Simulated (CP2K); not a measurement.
**SO3 (sulfur trioxide) at AM1**

Aim: the energy change on altering one bond length of SO3 (sulfur trioxide) at AM1, from 2 runs. 

The calculation is run with CP2K 2026.2.

9 further runs of the same task are left out: 6 that didn't finish, 3 set aside as unsound or not needed.

## Step 1: The structure to begin with

The species is SO3 (4 atoms), meant as a singlet with charge 0. As SMILES, `O=S(=O)=O`. The shape is that of a PBE0-D4/def2-TZVP optimisation.

Bond lengths: O1–S2 1.419 Å, S2–O3 1.419 Å, S2–O4 1.419 Å. Angles: O1–S2–O3 120.0°, O1–S2–O4 120.0°, O3–S2–O4 120.0°.

## Step 2: The energy at AM1

gas.inp reads:

```
&GLOBAL
    PROJECT_NAME gas
    RUN_TYPE ENERGY
    PRINT_LEVEL MEDIUM
&END GLOBAL
&FORCE_EVAL
    METHOD QS
    &DFT
        &QS
            METHOD AM1
            EPS_DEFAULT 1.0E-10
            &SE
                &COULOMB
                    CUTOFF [angstrom] 50
                    RC_RANGE [angstrom] 0
                &END COULOMB
                &EXCHANGE
                    CUTOFF [angstrom] 50
                    RC_RANGE [angstrom] 0
                &END EXCHANGE
            &END SE
        &END QS
        &POISSON
            PERIODIC NONE
            POISSON_SOLVER ANALYTIC
        &END POISSON
        &SCF
            SCF_GUESS ATOMIC
            EPS_SCF 1.0E-07
            MAX_SCF 80
            ADDED_MOS 2
            &DIAGONALIZATION
                ALGORITHM STANDARD
            &END DIAGONALIZATION
            &MIXING
                METHOD DIRECT_P_MIXING
                ALPHA 0.4
            &END MIXING
        &END SCF
        &PRINT
            &MOMENTS
                PERIODIC F
                REFERENCE COM
                MAX_MOMENT 1
            &END MOMENTS
            &MO ON
                ENERGIES T
                OCCUPATION_NUMBERS T
                NDIGITS 6
                &EACH
                    QS_SCF 0
                &END EACH
                ADD_LAST NUMERIC
            &END MO
            &HIRSHFELD OFF
            &END HIRSHFELD
        &END PRINT
    &END DFT
    &SUBSYS
        &CELL
            ABC 18.4 17.7 17.5
            PERIODIC NONE
        &END CELL
        &COORD
            O      7.984745     8.001535     9.506935
            S      9.106325     8.686115     8.970175
            O     10.415255     8.358465     9.410675
            O      8.918935     9.698465     7.993065
        &END COORD
    &END SUBSYS
&END FORCE_EVAL
```

The run is started by

```bash
$ OMP_NUM_THREADS=1 cp2k.psmp -i gas.inp -o gas.out
```

Log:

```text
CP2K| version string:                                       CP2K version 2026.2
[...]
 GLOBAL| Method name                                                        CP2K
[...]
 GLOBAL| Run type                                                         ENERGY
[...]
                             - Atoms:                                          4
[...]
                             - Spherical basis functions:                     16
[...]
 Number of electrons:                                                         24
[...]
     1 P_Mix/Diag. 0.40E+00    0.0     0.74348232       -38.4014878296 -3.84E+01
[...]
    15 DIIS/Diag.  0.16E-07    0.0     0.00000007       -42.4298941894 -1.99E-13
  *** SCF run converged in    15 steps ***
  Core-core repulsion energy [eV]:                           1495.92521738799428
  Core Hamiltonian energy [eV]:                             -1957.68069062988025
  Two-electron integral energy [eV]:                        -1385.64132908023134
  Electronic energy [eV]:                                   -2650.50135516999580
  Total energy [eV]:                                        -1154.57613778200152
  Atomic reference energy [eV]:                              1150.65829673265966
  Heat of formation [kcal/mol]:                               -90.34756807434711
[...]
 SE_DIPOLE| Moment [Debye]         -0.00016893       0.00047103       0.00060210
 SE_DIPOLE| Derivative [a.u.]       0.00000000       0.00000000       0.00000000
 ENERGY| Total FORCE_EVAL ( QS ) energy [hartree]            -42.429894189443019
[...]
```

It took 0.28 s on 1 thread of Arm Neoverse V1, shared host.

## Step 3: The distorted shape

gas.inp reads:

```
&GLOBAL
  PROJECT gas
  RUN_TYPE ENERGY
  PRINT_LEVEL MEDIUM
&END GLOBAL

&FORCE_EVAL
  METHOD QS
  &DFT
    ! Quickstep
    &QS
      METHOD AM1
      EPS_DEFAULT 1.0E-10
      &SE
        &COULOMB
          CUTOFF [angstrom] 50
          RC_RANGE [angstrom] 0
        &END COULOMB
        &EXCHANGE
          CUTOFF [angstrom] 50
          RC_RANGE [angstrom] 0
        &END EXCHANGE
      &END SE
    &END QS
    ! no periodic images
    &POISSON
      PERIODIC NONE
      POISSON_SOLVER ANALYTIC
    &END POISSON
    &SCF
      SCF_GUESS ATOMIC
      EPS_SCF 1.0E-07
      MAX_SCF 80
      ADDED_MOS 2
      &DIAGONALIZATION
        ALGORITHM STANDARD
      &END DIAGONALIZATION
      &MIXING
        METHOD DIRECT_P_MIXING
        ALPHA 0.4
      &END MIXING
    &END SCF
    &PRINT
      &MOMENTS
        PERIODIC F
        REFERENCE COM
        MAX_MOMENT 1
      &END MOMENTS
      &MO ON
        ENERGIES T
        OCCUPATION_NUMBERS T
        NDIGITS 6
        &EACH
          QS_SCF 0
        &END EACH
        ADD_LAST NUMERIC
      &END MO
      &HIRSHFELD OFF
      &END HIRSHFELD
    &END PRINT
  &END DFT
  ! structure
  &SUBSYS
    ! vacuum box
    &CELL
      ABC 19.8 18.5 18.2
      PERIODIC NONE
    &END CELL
    &COORD
      O      8.011791     7.990784    10.178994
      S     10.479279     9.496866     8.998116
      O     11.788209     9.169216     9.438616
      O     10.291889    10.509216     8.021006
    &END COORD
  &END SUBSYS
&END FORCE_EVAL
```

The run is started by

```bash
$ OMP_NUM_THREADS=1 cp2k.psmp -i gas.inp -o gas.out
```

Log:

```text
CP2K| version string:                                       CP2K version 2026.2
[...]
 GLOBAL| Method name                                                        CP2K
[...]
 GLOBAL| Run type                                                         ENERGY
[...]
                             - Atoms:                                          4
[...]
                             - Spherical basis functions:                     16
[...]
 Number of electrons:                                                         24
[...]
     1 P_Mix/Diag. 0.40E+00    0.0     0.80483658       -38.7173199679 -3.87E+01
[...]
    20 DIIS/Diag.  0.50E-07    0.0     0.00000008       -42.1736769036 -4.97E-14
  *** SCF run converged in    20 steps ***
  Core-core repulsion energy [eV]:                           1208.08866407085429
  Core Hamiltonian energy [eV]:                             -1912.77479099594757
  Two-electron integral energy [eV]:                         -885.83596788237742
  Electronic energy [eV]:                                   -2355.69277493713616
  Total energy [eV]:                                        -1147.60411086628187
  Atomic reference energy [eV]:                              1150.65829673265966
  Heat of formation [kcal/mol]:                                70.43120483936509
[...]
 SE_DIPOLE| Moment [Debye]          2.64421929       1.61430294      -1.26516446
 SE_DIPOLE| Derivative [a.u.]       0.00000000       0.00000000       0.00000000
 ENERGY| Total FORCE_EVAL ( QS ) energy [hartree]            -42.173676903601461
[...]
```

Run time: 0.28 s. Hardware: 1 thread of Arm Neoverse V1, shared host.

## Step 4: Summary of results

At AM1:

```
                                                         quantity           value
                                        first shape: total energy    -42.42989 Eh
                                       first shape: dipole moment          0.00 D
                                         first shape: HOMO energy       -13.91 eV
                                         first shape: LUMO energy        -0.95 eV
                                       first shape: HOMO–LUMO gap        12.95 eV
                                   first shape: heat of formation  -90.3 kcal/mol
                                    distorted shape: total energy    -42.17368 Eh
                                   distorted shape: dipole moment          3.35 D
                                     distorted shape: HOMO energy       -10.02 eV
                                     distorted shape: LUMO energy        -3.59 eV
                                   distorted shape: HOMO–LUMO gap         6.43 eV
                               distorted shape: heat of formation   70.4 kcal/mol
energy change with the O1–S2 bond stretched from 1.419 to 3.123 Å        6.972 eV
```

One bond (distorted shape) is far stretched, which a spin-restricted single reference describes badly. With the O1–S2 bond stretched from 1.419 to 3.123 Å the energy rises by 6.97 eV (673 kJ/mol). The first shape isn't relaxed at this level, so the change isn't measured from a minimum. A restricted reference can't describe the breaking bond well at this length.
